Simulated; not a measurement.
C2H2N2 (`C=NC#N`), 6 atoms. Total charge 0; spin multiplicity 1. All runs use 2 threads of an Arm Neoverse V2 on a shared host. Correlated methods freeze the cores. Open-shell runs search over several starts.

How many basis functions does each run have, and how long does it take? RHF-CCSD(T)/def2-SVP energy; UKS B3LYP-D4/def2-TZVPP energy of the cation; UHF-CCSD(T)/def2-TZVPP energy of the cation; RKS PBE0-D4/def2-QZVPP energy; RKS B3LYP-D4/def2-TZVPP energy and forces; UKS ωB97X-V/def2-TZVPP energy of the cation; UKS r2SCAN-D4/def2-TZVPP energy of the cation; RKS PBE0-D4/def2-TZVP relaxation (8 steps); RKS PBE0-D4/def2-SVP energy; RHF-MP2/def2-QZVPP energy; RHF-CCSD(T)/def2-TZVPP energy; UKS B2PLYP (frozen core)/def2-TZVPP energy of the cation. (Best estimate.)

The program gave: Other jobs shared the machine, so times are rough.

```json
{"level": "RKS PBE0-D4/def2-SVP", "job": "energy", "functions": "66", "wall time": "0.6 s", "peak host memory (GiB)": "0.11"}
{"level": "RHF-CCSD(T)/def2-SVP", "job": "energy", "functions": "66", "wall time": "1.2 s", "peak host memory (GiB)": "0.17"}
{"level": "RKS B3LYP-D4/def2-TZVPP", "job": "energy and forces", "functions": "152", "wall time": "1.9 s", "peak host memory (GiB)": "0.23"}
{"level": "RKS PBE0-D4/def2-QZVPP", "job": "energy", "functions": "288", "wall time": "3.6 s", "peak host memory (GiB)": "0.59"}
{"level": "UKS B3LYP-D4/def2-TZVPP", "job": "energy of the cation", "functions": "152", "wall time": "4.2 s", "peak host memory (GiB)": "0.28"}
{"level": "UKS r2SCAN-D4/def2-TZVPP", "job": "energy of the cation", "functions": "152", "wall time": "8 s", "peak host memory (GiB)": "0.2"}
{"level": "RHF-MP2/def2-QZVPP", "job": "energy", "functions": "288", "wall time": "9 s", "peak host memory (GiB)": "0.87"}
{"level": "UKS B2PLYP (frozen core)/def2-TZVPP", "job": "energy of the cation", "functions": "152", "wall time": "11 s", "peak host memory (GiB)": "0.32"}
{"level": "RKS PBE0-D4/def2-TZVP", "job": "relaxation (8 steps)", "functions": "136", "wall time": "15 s", "peak host memory (GiB)": "0.21"}
{"level": "RHF-CCSD(T)/def2-TZVPP", "job": "energy", "functions": "152", "wall time": "20 s", "peak host memory (GiB)": "1.1"}
{"level": "UKS ωB97X-V/def2-TZVPP", "job": "energy of the cation", "functions": "152", "wall time": "21 s", "peak host memory (GiB)": "0.5"}
{"level": "UHF-CCSD(T)/def2-TZVPP", "job": "energy of the cation", "functions": "152", "wall time": "90 s", "peak host memory (GiB)": "2.5"}
```

B3LYP here is the variant with VWN-RPA as its local correlation; programs differ in this.
